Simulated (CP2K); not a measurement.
# RPA@SVWN5/cc-DZ (density fitting, core potential, minimax 1, ngrids 5, quadrature points 10) run of C2H6N− (SMILES C[N-]C)

What is the energy difference between two shapes of C2H6N− at RPA@SVWN5/cc-DZ (density fitting, core potential, minimax 1, ngrids 5, quadrature points 10)? 

The calculation is run with CP2K 2026.2.

## (1) Starting point

C2H6N−: 9 atoms, total charge -1, spin state singlet. SMILES: `C[N-]C`. Geometry: relaxed at PBE0-D4/def2-TZVPD.

Bond lengths: C1–N2 1.402 Å, N2–C3 1.402 Å, C1–H4 1.136 Å, C1–H5 1.102 Å, C1–H6 1.136 Å, C3–H7 1.136 Å, C3–H8 1.102 Å, C3–H9 1.136 Å. Some angles: C1–N2–C3 108.9°, N2–C1–H4 114.8°, N2–C1–H5 111.8°, N2–C1–H6 114.8°, N2–C3–H7 114.8°, N2–C3–H8 111.8°, N2–C3–H9 114.8°, H4–C1–H5 105.9°, H4–C1–H6 102.7°, H5–C1–H6 105.9°.

## (2) A single-point energy at RPA@SVWN5/cc-DZ (density fitting, core potential, minimax 1, ngrids 5, quadrature points 10)

The input, run.inp:

```
&GLOBAL
  PROJECT run
  RUN_TYPE ENERGY
  PRINT_LEVEL MEDIUM
&END

&FORCE_EVAL
  METHOD QS
  &DFT
    BASIS_SET_FILE_NAME BASIS_RI_cc-TZ
    POTENTIAL_FILE_NAME GTH_POTENTIALS
    SORT_BASIS EXP
    CHARGE -1
    MULTIPLICITY 1
    &QS
      METHOD GPW
      EPS_DEFAULT 1.0E-10
    &END
    &MGRID
      CUTOFF 350
      REL_CUTOFF 40
      NGRIDS 5
    &END
    &POISSON
      PERIODIC NONE
      POISSON_SOLVER MULTIPOLE
    &END
    &SCF
      SCF_GUESS ATOMIC
      EPS_SCF 5.0E-07
      MAX_SCF 50
      &OT ON
        MINIMIZER DIIS
        PRECONDITIONER FULL_ALL
      &END
      &OUTER_SCF
        EPS_SCF 5.0E-07
        MAX_SCF 8
      &END
    &END
    &XC
      &XC_FUNCTIONAL
        &LDA_X
        &END
        &LDA_C_VWN
        &END
      &END
      &WF_CORRELATION
        &RI_RPA
          QUADRATURE_POINTS 10
          MINIMAX_QUADRATURE T
          &HF
            FRACTION 1
            &SCREENING
              EPS_SCHWARZ 1.0E-09
              SCREEN_ON_INITIAL_P F
            &END
            &INTERACTION_POTENTIAL
              POTENTIAL_TYPE COULOMB
            &END
            &MEMORY
              MAX_MEMORY 1050
            &END
          &END
        &END
        MEMORY 900
        &INTEGRALS
          ERI_METHOD OS
        &END
        &LOW_SCALING
        &END
      &END
    &END
    &PRINT
      &MOMENTS
        PERIODIC F
        REFERENCE COM
        MAX_MOMENT 1
      &END
      &MO_CUBES
        NLUMO 1
        NHOMO -1
        WRITE_CUBE F
      &END
      &HIRSHFELD OFF
      &END
    &END
  &END
  &SUBSYS
    &CELL
      ABC [angstrom] 12.2 13.5 13.2
      PERIODIC NONE
    &END
    &COORD
      C     -0.215500     0.815400    -0.773200
      N      0.473300    -0.400500    -0.660100
      C      0.310000    -0.895300     0.641500
      H     -1.330600     0.752000    -0.567800
      H     -0.118500     1.248200    -1.781900
      H      0.125500     1.624700    -0.053300
      H     -0.767300    -1.081600     0.948500
      H      0.834500    -1.854000     0.783400
      H      0.688700    -0.208900     1.463000
    &END
    &TOPOLOGY
      &CENTER_COORDINATES
      &END
    &END
    &KIND C
      BASIS_SET ORB cc-DZ
      BASIS_SET RI_AUX RI_TZ
      POTENTIAL GTH-PADE-q4
    &END
    &KIND N
      BASIS_SET ORB cc-DZ
      BASIS_SET RI_AUX RI_TZ
      POTENTIAL GTH-PADE-q5
    &END
    &KIND H
      BASIS_SET ORB cc-DZ
      BASIS_SET RI_AUX RI_TZ
      POTENTIAL GTH-PADE-q1
    &END
  &END
&END
```

On the command line:

```bash
$ OMP_NUM_THREADS=1 cp2k.psmp run.inp > run.out
```

Output, shortened:

```text
CP2K| version string:                                       CP2K version 2026.2
[...]
 GLOBAL| Method name                                                        CP2K
[...]
 GLOBAL| Run type                                                         ENERGY
[...]
 DFT| Spin restricted Kohn-Sham (RKS) calculation                            RKS
 DFT| Multiplicity                                                             1
[...]
 DFT| Charge                                                                  -1
[...]
 FUNCTIONAL| LDA_X:
[...]
 FUNCTIONAL| LDA_C_VWN:
[...]
 QS| Method:                                                                 GPW
[...]
 QS| Density cutoff [a.u.]:                                                175.0
[...]
 QS| Relative density cutoff [a.u.]:                                        20.0
[...]
                             - Atoms:                                          9
[...]
                             - Spherical basis functions:                     69
[...]
 Number of electrons:                                                         20
[...]
     1 OT DIIS     0.15E+00    0.8     0.20121851       -22.7944993810 -2.28E+01
[...]
    39 OT DIIS     0.15E+00    1.0     0.00000037       -24.7492017667 -5.58E-12
  *** SCF run converged in    39 steps ***
[...]
  Overlap energy of the core charge distribution:               0.00000163890188
  Self energy of the core charge distribution:                -58.72837990261456
  Core Hamiltonian energy:                                     18.57225718769821
  Hartree energy:                                              23.66793972233691
  Exchange-correlation energy:                                 -8.26102041302438
  Total energy:                                               -24.74920176670194
[...]
                     Mulliken Population Analysis
 #  Atom  Element  Kind  Atomic population                           Net charge
       1     C        1          4.395397                             -0.395397
       2     N        2          5.380099                             -0.380099
       3     C        1          4.395014                             -0.395014
       4     H        3          1.014780                             -0.014780
       5     H        3          0.883964                              0.116036
       6     H        3          1.015820                             -0.015820
       7     H        3          1.015144                             -0.015144
       8     H        3          0.884030                              0.115970
       9     H        3          1.015750                             -0.015750
 # Total charge                             20.000000                 -1.000000
[...]
  Dipole moment [Debye]
    X= -0.9008982E+00 Y=  0.7620873E+00 Z=  0.1255322E+01  Total=      1.7228542
[...]
 HOMO - LUMO gap [eV] :    4.887834
[...]
 ENERGY| Total FORCE_EVAL ( QS ) energy [hartree]            -24.961385861063984
[...]
```

Run time: 51 s. Hardware: 1 thread of Arm Neoverse V1, shared host; peak memory 1.2 GiB.

## (3) The distorted shape at the same level

The input, gas.inp:

```
&GLOBAL
   PROJECT_NAME gas
   RUN_TYPE ENERGY
   PRINT_LEVEL MEDIUM
&END GLOBAL
&FORCE_EVAL
   METHOD QUICKSTEP
   &DFT
      BASIS_SET_FILE_NAME BASIS_RI_cc-TZ
      POTENTIAL_FILE_NAME GTH_POTENTIALS
      SORT_BASIS EXP
      CHARGE -1
      &QS
         METHOD GPW
         EPS_DEFAULT 1.0E-10
      &END QS
      &MGRID
         CUTOFF 350
         REL_CUTOFF 40
         NGRIDS 5
      &END MGRID
      # cluster boundary conditions
      &POISSON
         PERIODIC NONE
         POISSON_SOLVER MULTIPOLE
      &END POISSON
      &SCF
         SCF_GUESS ATOMIC
         EPS_SCF 5.0E-07
         MAX_SCF 50
         &OT
            MINIMIZER DIIS
            PRECONDITIONER FULL_ALL
         &END OT
         &OUTER_SCF
            EPS_SCF 5.0E-07
            MAX_SCF 8
         &END OUTER_SCF
      &END SCF
      # exchange and correlation
      &XC
         &XC_FUNCTIONAL
            &LDA_X
            &END LDA_X
            &LDA_C_VWN
            &END LDA_C_VWN
         &END XC_FUNCTIONAL
         # correlation from orbitals
         &WF_CORRELATION
            &RI_RPA
               QUADRATURE_POINTS 10
               MINIMAX_QUADRATURE T
               # exact exchange
               &HF
                  FRACTION 1
                  &SCREENING
                     EPS_SCHWARZ 1.0E-09
                  &END SCREENING
                  &MEMORY
                     MAX_MEMORY 1050
                  &END MEMORY
               &END HF
            &END RI_RPA
            MEMORY 900
            &INTEGRALS
               ERI_METHOD OS
            &END INTEGRALS
            &LOW_SCALING
            &END LOW_SCALING
         &END WF_CORRELATION
      &END XC
      # extra output
      &PRINT
         &MOMENTS
            PERIODIC F
            REFERENCE COM
            MAX_MOMENT 1
         &END MOMENTS
         &MO_CUBES
            NLUMO 1
            NHOMO -1
            WRITE_CUBE F
         &END MO_CUBES
         &HIRSHFELD OFF
         &END HIRSHFELD
      &END PRINT
   &END DFT
   # atoms, cell and kinds
   &SUBSYS
      # vacuum box
      &CELL
         ABC 12.2 13.5 13.2
         PERIODIC NONE
      &END CELL
      &COORD
         C     -0.215983     0.818109    -0.759034
         N      0.452285    -0.412337    -0.687552
         C      0.319716    -0.913409     0.612133
         H     -1.313616     0.767832    -0.573543
         H     -0.124222     1.256208    -1.806147
         H      0.089637     1.616105    -0.033000
         H     -0.752815    -1.094059     0.964900
         H      0.857865    -1.835807     0.768925
         H      0.669580    -0.202657     1.433730
      &END COORD
      &TOPOLOGY
         &CENTER_COORDINATES
         &END CENTER_COORDINATES
      &END TOPOLOGY
      &KIND C
         BASIS_SET ORB cc-DZ
         BASIS_SET RI_AUX RI_TZ
         POTENTIAL GTH-PADE-q4
      &END KIND
      &KIND N
         BASIS_SET ORB cc-DZ
         BASIS_SET RI_AUX RI_TZ
         POTENTIAL GTH-PADE-q5
      &END KIND
      &KIND H
         BASIS_SET ORB cc-DZ
         BASIS_SET RI_AUX RI_TZ
         POTENTIAL GTH-PADE-q1
      &END KIND
   &END SUBSYS
&END FORCE_EVAL
```

On the command line:

```bash
$ OMP_NUM_THREADS=1 cp2k.psmp -i gas.inp > gas.out 2>&1
```

Output, shortened:

```text
CP2K| version string:                                       CP2K version 2026.2
[...]
 GLOBAL| Method name                                                        CP2K
[...]
 GLOBAL| Run type                                                         ENERGY
[...]
 DFT| Spin restricted Kohn-Sham (RKS) calculation                            RKS
 DFT| Multiplicity                                                             1
[...]
 DFT| Charge                                                                  -1
[...]
 FUNCTIONAL| LDA_X:
[...]
 FUNCTIONAL| LDA_C_VWN:
[...]
 QS| Method:                                                                 GPW
[...]
 QS| Density cutoff [a.u.]:                                                175.0
[...]
 QS| Relative density cutoff [a.u.]:                                        20.0
[...]
                             - Atoms:                                          9
[...]
                             - Spherical basis functions:                     69
[...]
 Number of electrons:                                                         20
[...]
     1 OT DIIS     0.15E+00    0.8     0.19934150       -22.7990590196 -2.28E+01
[...]
    43 OT DIIS     0.15E+00    1.0     0.00000032       -24.7472546694 -7.12E-12
  *** SCF run converged in    43 steps ***
[...]
  Overlap energy of the core charge distribution:               0.00000187149434
  Self energy of the core charge distribution:                -58.72837990261456
  Core Hamiltonian energy:                                     18.58615281766843
  Hartree energy:                                              23.66004900748605
  Exchange-correlation energy:                                 -8.26507846339213
  Total energy:                                               -24.74725466935787
[...]
  Dipole moment [Debye]
    X= -0.8593265E+00 Y=  0.7708497E+00 Z=  0.1328879E+01  Total=      1.7602756
[...]
 WARNING : did not converge in ot_eigensolver
 number of iterations          299  exceeded maximum
 current gradient / target gradient   6.3165933551547084E-005  /    1.0000000000000001E-005
[...]
 HOMO - LUMO gap [eV] :    4.930919
[...]
 ENERGY| Total FORCE_EVAL ( QS ) energy [hartree]            -24.959204087513694
[...]
```

Run time: 55 s. Hardware: 1 thread of Arm Neoverse V1, shared host; peak memory 1.2 GiB.

## (4) Summary of results

Level: RPA@SVWN5/cc-DZ (density fitting, core potential, minimax 1, ngrids 5, quadrature points 10).

| quantity | value |
| --- | --- |
| first shape: total energy | -24.96139 Eh |
| first shape: HOMO energy (SVWN5 Kohn–Sham orbitals) | 3.52 eV |
| first shape: LUMO energy (SVWN5 Kohn–Sham orbitals) | 8.41 eV |
| first shape: HOMO–LUMO gap (to an unbound level, set by the basis) | 4.89 eV |
| first shape: RPA correlation energy | -778.5 mEh |
| distorted shape: total energy | -24.95920 Eh |
| distorted shape: HOMO energy (SVWN5 Kohn–Sham orbitals) | 3.51 eV |
| distorted shape: LUMO energy (SVWN5 Kohn–Sham orbitals) | 8.44 eV |
| distorted shape: HOMO–LUMO gap (to an unbound level, set by the basis) | 4.93 eV |
| distorted shape: RPA correlation energy | -778.5 mEh |
| energy change with the atoms displaced | 0.059 eV |

In words: With the atoms displaced the energy rises by 0.06 eV (5.7 kJ/mol). The first shape isn't relaxed at this level, so the change isn't measured from a minimum. Mulliken charges (first shape) run from -0.40 on C1 to +0.12 on H5; they depend strongly on the basis. The HOMO (first shape) lies at positive energy, 3.52 eV, as semi-local functionals often give for anions: the electron is unbound at this level or held by a compact basis; values depend on the basis. The HOMO (distorted shape) lies at positive energy, 3.51 eV, as semi-local functionals often give for anions: the electron is unbound at this level or held by a compact basis; values depend on the basis.
